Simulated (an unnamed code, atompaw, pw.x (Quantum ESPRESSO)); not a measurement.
# protactinium: does the PAW (atompaw) potential hold in the solid?

```json
{
  "Element": "Pa",
  "Generator": "atompaw 4.2.0.5",
  "Type": "PAW",
  "Functional": "PBEsol",
  "Relativity": "scalar-relativistic",
  "Frozen core": "[Xe] 4f14 5d10",
  "Valence charge": "13",
  "Reference configuration": "5f2 6s2 6p6 6d1.5 7s1.5 7p0",
  "Partial waves": "6s (bound): rc 2.45 bohr; 7s (bound): rc 2.65 bohr; 6p (bound): rc 2.30 bohr; 7p (bound, empty): rc 3.00 bohr; 6d (bound): rc 3.00 bohr; 6d channel at 0.55 Ry: rc 3.00 bohr; 5f (bound): rc 3.00 bohr; 5f channel at 0.65 Ry: rc 3.00 bohr",
  "Local potential": "ultrasoft scheme with l = 4 at -0.5 Ry, radius 2.15 bohr",
  "Core correction": "smooth core density matched at 2.90 bohr",
  "Augmentation charge": "besselshape compensation charge, radius 2.50 bohr; PAW radius 3.00 bohr; waves and projectors: custom polynom vanderbiltortho"
}
```

Atomic tests: cutoffs needed: 12 Ry and 25 Ry (the cutoffs (Ry, on a coarse ladder) from which the occupation-weighted sum of valence levels, in a spherical-Bessel basis at the reference potential, stays within 10 and 1 mRy of its value at 400 Ry); ghost test: no extra level below or beside the all-electron valence levels (s, p, d, f tested) (spherical-Bessel basis up to 400 Ry, 20 bohr box); lowest eigenvalue of the overlap operator: 0.47 (s channel).

Crystal test: fcc Pa in pw.x 7.5, no spin, 12³ k-points, Fermi–Dirac smearing 0.01 Ry, cutoffs 40/400 Ry. The reference is all-electron LAPW (unnamed code) with the same functional, mesh and smearing; V0 and B0 come from Birch–Murnaghan fits to the pressures at five volumes. Errors are pseudo minus all-electron; Δ is the rms difference of the E(V) curves that follow from these fits, minima aligned, over ±6 % about the mean V0. Mesh and smearing are coarse, so the numbers serve the comparison and aren't converged zero-temperature values; the lattice is a test structure that the element need not adopt.

All-electron: a0 = 4.582 Å (V0 = 24.06 Å³/atom), B0 = 105.5 GPa.

Problem. How far does the potential miss the all-electron equation of state?

Solution. mean pressure error (GPa): +0.14; a0 (Å): 4.585; a0 error (%): +0.05; B0 error (%): -0.1; Δ (meV/atom): 0.9.

| V (Å³/atom) | P all-electron (GPa) | P pseudo (GPa) |
| --- | --- | --- |
| 23.947 | 0.49 | 0.65 |
| 24.577 | -2.16 | -2.00 |
| 25.207 | -4.48 | -4.34 |
| 25.837 | -6.50 | -6.37 |
| 26.467 | -8.28 | -8.16 |

Problem. At the middle volume, how do free energy and pressure move when the wave cutoff is lowered (ecutrho held at 400 Ry)?

Solution.

```
cutoff (Ry)  shift of F (meV/atom)  shift of P (GPa)
         18                  +16.9             -0.35
         24                   +4.7             -0.05
         32                   +1.3             -0.05
```

The run at the middle volume (72 k-points, 14 iterations) took about 55 s on one core of a shared host (Intel(R) Xeon(R) Platinum 8259CL CPU @ 2.50GHz, 96 threads, 755 GiB, load 67).
